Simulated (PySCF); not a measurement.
Point groups of optimised structures. Computed, not measured: PBE0-D3(BJ)/def2-SVP geometry optimisation, gas phase, def2 core potentials past Kr (PySCF 2.14.0). The symmetry is that of the one conformer found, every atom within 0.08 Å of its image; none is proved a minimum here. Atoms past krypton carry def2 core potentials. The geometries of the anions come from a basis without diffuse functions.

Ta(NH)F3 (`[NH]=[Ta]([F])([F])[F]`): symmetry, top, dipole?

C3v; oblate symmetric top; symmetry number 3; 6 operations, which sort the 6 atoms into 4 sets; dipole 0.82 D, along the axis.

What symmetry has `[O:1]=[C:2]([F:3])[c:4]1[cH:5][cH:6][cH:7][cH:8][cH:9]1` with O1–C2–C4–C5 179°?

Cs; asymmetric top; symmetry number 1; 2 operations, which sort the 14 atoms into 14 sets; dipole 3.70 D, in the ab plane, which is the mirror; heavy atoms equivalent by symmetry: none.

Point group, rotor type and polarity of `[O:1]=[C:2]([F:3])[C:4](=[O:5])[F:6]` with O1–C2–C4–O5 180°?

C2h; asymmetric top; symmetry number 2; 4 operations, which sort the 6 atoms into 3 sets; dipole forbidden by symmetry (computed 0.00 D).

What symmetry has `[O:1]=[CH:2][c:3]1[cH:4][cH:5][cH:6][c:7]([F:8])[cH:9]1` with O1–C2–C3–C4 0°?

Cs; asymmetric top; symmetry number 1; 2 operations, which sort the 14 atoms into 14 sets; dipole 1.95 D, in the ab plane, which is the mirror.

Point group, rotor type and polarity of `[O:1]=[CH:2][c:3]1[cH:4][cH:5][cH:6][cH:7][c:8]1[F:9]` with O1–C2–C3–C4 0°?

Cs; asymmetric top; symmetry number 1; 2 operations, which sort the 14 atoms into 14 sets; dipole 3.26 D, in the ab plane, which is the mirror; A, B, C = 2568, 1567, 973.3 MHz; heavy atoms equivalent by symmetry: none.

What symmetry has `[O:1]=[C:2]([O-:3])[O-:4]` (charge -2)?

D3h; oblate symmetric top; symmetry number 6; 12 operations, which sort the 4 atoms into 2 sets; dipole about the centre of mass forbidden by symmetry (computed 0.00 D); A, B, C = 12462, 12459, 6230 MHz; heavy atoms equivalent by symmetry: O1/O3/O4.

`[Cl:1][c:2]1[cH:3][cH:4][s:5][cH:6]1`: symmetry, top, dipole?

Cs; near-prolate asymmetric top; symmetry number 1; 2 operations, which sort the 9 atoms into 9 sets; dipole 1.20 D, in the ab plane, which is the mirror; A, B, C = 7144, 1505, 1243 MHz; heavy atoms equivalent by symmetry: none.

Timing: 7 timed runs behind this (PBE0-D3(BJ)/def2-SVP geometry optimisation; inputs of 4 to 14 atoms) took 9.3 s to 2.2 min of wall time each (median 28 s), on one thread of Arm Neoverse V1 (where recorded). Some hosts were shared with other jobs.
